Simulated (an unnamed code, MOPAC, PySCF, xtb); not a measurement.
Dimer: H2O (SMILES O) (first 3 atoms) with C2H4 (SMILES C=C); geometry from B3LYP-D3(BJ)/def2-TZVP, rigid monomers moved along the line of their centres of mass till H3···C5 is 2.83 Å.
(charge 0, multiplicity 1):
```xyz
9

O      0.13675     0.07344    -0.50662
H     -0.67680     0.52213    -0.75764
H      0.11648     0.04018     0.45891
C     -0.32513    -0.59537     3.18540
C      0.30319     0.57202     3.23560
H     -1.40462    -0.66421     3.24721
H      0.21465    -1.52917     3.08434
H      1.38281     0.64123     3.17778
H     -0.23693     1.50534     3.34039
```

Interaction energies are E(AB) − E(A) − E(B) at the monomers' geometry in the complex; basis-set methods are counterpoise corrected.

The state that PM3 reach isn't checked.

The values were computed with the unnamed code (Gaussian orbitals); MOPAC for PM3 (differences of heats of formation); PySCF for the dispersion terms; xtb for the GFN methods. Each number belongs to the level named beside it.

Task: Predict the interaction energy from PM3.

Result: -1.0 kcal/mol

The unnamed code is a quantum-chemistry and plane-wave program.
